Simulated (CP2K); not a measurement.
**PM6 run of SO (sulfur oxide)**

What is the energy change on altering one bond length of SO (sulfur oxide) at PM6? 

Program for the calculation: CP2K 2026.2.

11 further runs of the same task are left out: 8 that didn't finish, 3 set aside as unsound or not needed.

**1. The molecule**

SO has 2 atoms, charge 0, and is taken as a triplet. As SMILES, `O=S`. Geometry: the measured bond length.

Bond lengths: O1–S2 1.481 Å.

**2. A single-point energy at PM6**

File job.inp:

```
&GLOBAL
    PROJECT_NAME job
    RUN_TYPE ENERGY
    PRINT_LEVEL MEDIUM
&END GLOBAL
&FORCE_EVAL
    METHOD Quickstep
    &DFT
        CHARGE 0
        MULTIPLICITY 3
        UNRESTRICTED_KOHN_SHAM T
        ! Quickstep
        &QS
            METHOD PM6
            EPS_DEFAULT 1.0E-10
            &SE
                &COULOMB
                    CUTOFF [angstrom] 50
                    RC_RANGE [angstrom] 0
                &END COULOMB
                &EXCHANGE
                    CUTOFF [angstrom] 50
                    RC_RANGE [angstrom] 0
                &END EXCHANGE
            &END SE
        &END QS
        ! no periodic images
        &POISSON
            PERIODIC NONE
            POISSON_SOLVER ANALYTIC
        &END POISSON
        ! SCF settings
        &SCF
            SCF_GUESS ATOMIC
            EPS_SCF 1.0E-07
            MAX_SCF 80
            ADDED_MOS 8
            &DIAGONALIZATION
                ALGORITHM STANDARD
            &END DIAGONALIZATION
            &MIXING
                METHOD DIRECT_P_MIXING
                ALPHA 0.4
            &END MIXING
        &END SCF
        ! extra output
        &PRINT
            &MOMENTS
                PERIODIC F
                REFERENCE COM
                MAX_MOMENT 1
            &END MOMENTS
            &MO ON
                ENERGIES T
                OCCUPATION_NUMBERS T
                NDIGITS 6
                &EACH
                    QS_SCF 0
                &END EACH
                ADD_LAST NUMERIC
            &END MO
            &HIRSHFELD OFF
            &END HIRSHFELD
        &END PRINT
    &END DFT
    ! atoms, cell and kinds
    &SUBSYS
        ! box in angstrom
        &CELL
            ABC [angstrom] 12 12 13.5
            PERIODIC NONE
        &END CELL
        &COORD
            UNIT bohr
            O      0.0000000     0.0000000     0.0000000
            S      0.0000000     0.0000000     2.7988488
        &END COORD
        &TOPOLOGY
            &CENTER_COORDINATES
            &END CENTER_COORDINATES
        &END TOPOLOGY
    &END SUBSYS
&END FORCE_EVAL
```

Command:

```
$ OMP_NUM_THREADS=1 cp2k.psmp -i job.inp > job.out 2>&1
```

The program printed, cut to the lines that bear on the results:

```text
CP2K| version string:                                       CP2K version 2026.2
[...]
 GLOBAL| Method name                                                        CP2K
[...]
 GLOBAL| Run type                                                         ENERGY
[...]
 *** WARNING in qs_environment.F:2210 :: More added MOs requested than     ***
 *** available. The full set of unoccupied MOs will be used. Use           ***
 *** 'ADDED_MOS -1' to always use all available MOs and to get rid of this ***
[...]
                             - Atoms:                                          2
[...]
                             - Spherical basis functions:                     13
[...]
 Number of electrons:                                                          7
[...]
     1 P_Mix/Diag. 0.40E+00    0.0     0.64421799       -15.4326945006 -1.54E+01
[...]
    28 DIIS/Diag.  0.93E-07    0.0     0.00000008       -17.0755711052 -2.84E-13
  *** SCF run converged in    28 steps ***
  Core-core repulsion energy [eV]:                            262.72981700136847
  Core Hamiltonian energy [eV]:                              -748.41169872806859
  Two-electron integral energy [eV]:                           42.06392362776146
  Electronic energy [eV]:                                    -727.37973691418790
  Total energy [eV]:                                         -464.64991991281943
  Atomic reference energy [eV]:                               464.33233627312882
  Heat of formation [kcal/mol]:                                -7.32365329396557
[...]
 SE_DIPOLE| Moment [Debye]          0.00000000      -0.00000000      -2.14719165
 SE_DIPOLE| Derivative [a.u.]       0.00000000       0.00000000       0.00000000
 ENERGY| Total FORCE_EVAL ( QS ) energy [hartree]            -17.075571105174312
[...]
```

Run time: 0.3 s. Hardware: 1 thread of Arm Neoverse V1, shared host.

**3. The distorted shape, same level**

File qs.inp:

```
&GLOBAL
  PROJECT qs
  RUN_TYPE ENERGY
  PRINT_LEVEL MEDIUM
&END

&FORCE_EVAL
  METHOD QS
  &DFT
    MULTIPLICITY 3
    UKS T
    &QS
      METHOD PM6
      EPS_DEFAULT 1.0E-10
      &SE
        &COULOMB
          CUTOFF [angstrom] 50
          RC_RANGE [angstrom] 0
        &END
        &EXCHANGE
          CUTOFF [angstrom] 50
          RC_RANGE [angstrom] 0
        &END
      &END
    &END
    ! no periodic images
    &POISSON
      PERIODIC NONE
      POISSON_SOLVER ANALYTIC
    &END
    ! SCF settings
    &SCF
      SCF_GUESS ATOMIC
      EPS_SCF 1.0E-07
      MAX_SCF 40
      &OT
        MINIMIZER CG
        PRECONDITIONER FULL_SINGLE_INVERSE
      &END
      &OUTER_SCF
        EPS_SCF 1.0E-07
        MAX_SCF 10
      &END
    &END
    ! extra output
    &PRINT
      &MOMENTS
        PERIODIC F
        REFERENCE COM
        MAX_MOMENT 1
      &END
      &MO_CUBES
        NLUMO 3
        NHOMO -1
        WRITE_CUBE F
      &END
      &HIRSHFELD OFF
      &END
    &END
  &END
  ! structure
  &SUBSYS
    &CELL
      ABC 12 12 14.7
      PERIODIC NONE
    &END
    &COORD
      UNIT bohr
      O      0.0000000     0.0000000    -2.2391611
      S      0.0000000     0.0000000     2.7988488
    &END
    &TOPOLOGY
      &CENTER_COORDINATES
      &END
    &END
  &END
&END
```

Command:

```
$ OMP_NUM_THREADS=1 cp2k.psmp -i qs.inp -o qs.out
```

The program printed, cut to the lines that bear on the results:

```text
CP2K| version string:                                       CP2K version 2026.2
[...]
 GLOBAL| Method name                                                        CP2K
[...]
 GLOBAL| Run type                                                         ENERGY
[...]
                             - Atoms:                                          2
[...]
                             - Spherical basis functions:                     13
[...]
 Number of electrons:                                                          7
[...]
     1 OT CG       0.80E-01    0.0     0.18119324       -16.3021647174 -1.63E+01
[...]
    16 OT CG       0.61E+00    0.0     0.00000010       -16.8692702979 -1.73E-12
  *** SCF run converged in    16 steps ***
  Core-core repulsion energy [eV]:                            171.59852519103399
  Core Hamiltonian energy [eV]:                              -727.05020707218023
  Two-electron integral energy [eV]:                          192.83098485192906
  Electronic energy [eV]:                                    -630.63471464621568
  Total energy [eV]:                                         -459.03618945518173
  Atomic reference energy [eV]:                               464.33233627312882
  Heat of formation [kcal/mol]:                               122.13205669652903
[...]
 SE_DIPOLE| Moment [Debye]         -0.00000305       0.00000670      -0.82701196
 SE_DIPOLE| Derivative [a.u.]       0.00000000       0.00000000       0.00000000
 *** WARNING in qs_scf_post_se.F:140 :: Printing of MO cube files not ***
 *** implemented for Semi-Empirical method.                           ***
 ENERGY| Total FORCE_EVAL ( QS ) energy [hartree]            -16.869270297864023
[...]
```

Wall time 4.2 s (1 thread of Arm Neoverse V1, shared host).

**4. What came out**

Level: PM6.

```
                                                         quantity           value
                                        first shape: total energy    -17.07557 Eh
                                       first shape: dipole moment          2.15 D
                  first shape: HOMO energy (highest over α and β)        -9.62 eV
                   first shape: LUMO energy (lowest over α and β)        -1.06 eV
                                   first shape: heat of formation   -7.3 kcal/mol
                                    distorted shape: total energy    -16.86927 Eh
                                   distorted shape: dipole moment          0.83 D
                               distorted shape: heat of formation  122.1 kcal/mol
energy change with the O1–S2 bond stretched from 1.481 to 2.666 Å        5.614 eV
```

In words: With the O1–S2 bond stretched from 1.481 to 2.666 Å the energy rises by 5.61 eV (542 kJ/mol). The first shape isn't relaxed at this level, so the change isn't measured from a minimum.
